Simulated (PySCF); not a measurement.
Ranking problems on computed properties.

All species are isolated and taken at one optimised geometry, non-relativistic unless stated; the electronic structure was computed with PySCF and density fitting.

The conformers computed, where there is a choice (atom-mapped SMILES and torsion angles):
- `[SiH3:1][O:2][CH2:3][SiH2:4][CH2:5]/[CH:6]=[CH:7]/[Cl:8]`: Si1–O2–C3–Si4 179°, O2–C3–Si4–C5 -58°, C3–Si4–C5–C6 179°, Si4–C5–C6–C7 -105°
- `[CH3:1][C@H:2]([SH:3])[CH2:4][CH:5]([F:6])[F:7]`: C1–C2–C4–C5 -173°, C2–C4–C5–F6 65°, H–S3–C2–C1 62°
- `[CH2:1]=[N:2][SiH2:3][SiH2:4][C:5]([CH3:6])([CH3:7])[CH:8]=[O:9]`: C1–N2–Si3–Si4 112°, N2–Si3–Si4–C5 -82°, Si3–Si4–C5–C6 180°, Si4–C5–C8–O9 -83°
- `[CH:1]#[C:2][c:3]1[cH:4][p:5][c:6]([C:7]([F:8])([F:9])[F:10])[o:11]1`: P5–C6–C7–F8 -119°
- `[CH2:1]=[C:2]([CH:3]=[O:4])[SiH2:5][O:6][C:7]([CH3:8])=[S:9]`: C1–C2–C3–O4 180°, C1–C2–Si5–O6 14°, C2–Si5–O6–C7 -75°, Si5–O6–C7–C8 -178°
- `[CH2:1]=[CH:2][Si@H:3]([NH:4][CH3:5])[C:6](=[CH2:7])[O:8][SiH3:9]`: C1–C2–Si3–N4 -130°, C2–Si3–N4–C5 60°, C2–Si3–C6–C7 -38°, Si3–C6–O8–Si9 -179°
- `[O:1]=[C:2]([CH2:3][CH2:4][SiH3:5])[SiH2:6][CH2:7][Cl:8]`: O1–C2–C3–C4 -20°, C2–C3–C4–Si5 44°, O1–C2–Si6–C7 36°, C2–Si6–C7–Cl8 -178°
- `[CH2:1]=[C:2][S:3][CH2:4][C:5]#[C:6][CH3:7]`: C1–C2–S3–C4 144°, C2–S3–C4–C5 82°

The conformers of `C=CO[Si@@](O)([SiH3])OC(C)=O` and `O=C/C=C/[Si@H]1OCCS1` aren't listed.

(1) Rank by dipole moment, lowest first (PBE0/pcSseg-1 at GFN2-xTB geometries).
A. `[SiH3]OC[SiH2]C/C=C/Cl`
B. `CC(O[SiH2]C(C=O)=C)=S`
C. `FC(F)(c1pcc(C#C)o1)F`
D. `C[C@H](S)CC(F)F`
E. `C(=C)[Si@H](NC)C(O[SiH3])=C`
F. `C=N[SiH2][SiH2]C(C)(C)C=O`

(2) Rank by HOMO energy, highest first (PBE0/pcSseg-1 at GFN2-xTB geometries).
A. `C(/C=C/Cl)[SiH2]CO[SiH3]`
B. `C=C(C=O)[SiH2]OC(C)=S`
C. `C#Cc1cpc(C(F)(F)F)o1`
D. `C=C[Si@H](NC)C(=C)O[SiH3]`
E. `C=CO[Si@@](O)([SiH3])OC(C)=O`
F. `O=C(CC[SiH3])[SiH2]CCl`

(3) Give the two extremes of that set in hartree.

(4) Rank by smallest rotational constant, lowest first (GFN2-xTB).
A. `C=C[Si@H](NC)C(=C)O[SiH3]`
B. `C=C=O`
C. `C[C@H](S)CC(F)F`
D. `C(/C=C/Cl)[SiH2]CO[SiH3]`
E. `C=[C]SCC#CC` [radical]

(5) By how much do the two ends of that ranking differ?

(6) Rank by HOMO–LUMO gap, highest first (PBE0/pcSseg-1 at GFN2-xTB geometries).
A. `O=C(CC[SiH3])[SiH2]CCl`
B. `O[Si@@]([SiH3])(OC=C)OC(C)=O`
C. `O=C/C=C/[Si@H]1OCCS1`
D. `C=C(C=O)[SiH2]OC(C)=S`

(7) By how much do the two ends of that ranking differ?

Results:

(1) E (0.33 D), F (1.68 D), D (2.64 D), A (2.97 D), B (3.22 D), C (3.46 D).

(2) D (-6.54 eV), B (-6.72 eV), A (-6.88 eV), E (-7.09 eV), F (-7.29 eV), C (-7.41 eV).

(3) `C#Cc1cpc(C(F)(F)F)o1`: -0.272 Eh; `C=C[Si@H](NC)C(=C)O[SiH3]`: -0.240 Eh.

(4) D (0.309 GHz), A (0.499 GHz), E (0.876 GHz), C (1.057 GHz), B (10.097 GHz).

(5) By 9.788 GHz, between `C=C=O` and `[SiH3]OC[SiH2]C/C=C/Cl`.

(6) B (7.00 eV), A (5.52 eV), C (4.80 eV), D (4.53 eV).

(7) By 2.47 eV, between `C=CO[Si@@](O)([SiH3])OC(C)=O` and `C=C(C=O)[SiH2]OC(C)=S`.

Run times: 11 timed runs behind this (inputs of 5 to 22 atoms) took 2.6 s to 2.8 min of wall time each (median 78 s), on one thread of various AMD EPYC, Arm Neoverse and Intel Xeon processors (where recorded). Some hosts were shared with other jobs, which can slow a run.
